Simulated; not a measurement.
Molecule: BH, net charge 0, singlet state. SMILES: [BH]
Geometry: optimised at B3LYP-D3(BJ)/def2-TZVP.

Quantity: vertical electron affinity (to the doublet state of charge -1; a negative value means that the extra electron is unbound and the number depends on the basis; each state is the SCF solution reached for its spin; the UHF <S^2> is 1.13 for the doublet (pure: 0.75); for the doublet T1 is 0.116; for the singlet the Hartree-Fock reference is unstable and T1 is 0.014), in eV. Valence correlation only, unless marked. Open shells are spin-unrestricted. Spin-orbit coupling is left out. No relativistic terms. Anions need diffuse functions: aug- sets have them; def2-D sets add few. CBS marks a two-point X^-3 extrapolation of the correlation energy; Hartree-Fock from the larger set.

| level | program | vertical electron affinity (eV) | minus last row |
|---|---|---|---|
| r2SCAN/def2-TZVPD | unnamed code | 0.37 | 0.31 |
| B3LYP/def2-TZVPD | unnamed code | 0.18 | 0.12 |
| CCSD/CBS(aug-cc-pVTZ,aug-cc-pVQZ) | unnamed code | -0.01 | -0.07 |
| CCSD(T)/aug-cc-pVDZ | unnamed code | -0.04 | -0.10 |
| CCSD(T)/def2-SVPD | unnamed code | -0.40 | -0.46 |
| CCSD(T)/CBS(def2-TZVPPD,def2-QZVPPD) | unnamed code | -0.01 | -0.07 |
| CCSD(T)/CBS(aug-cc-pVTZ,aug-cc-pVQZ) | unnamed code | 0.06 | 0.00 |
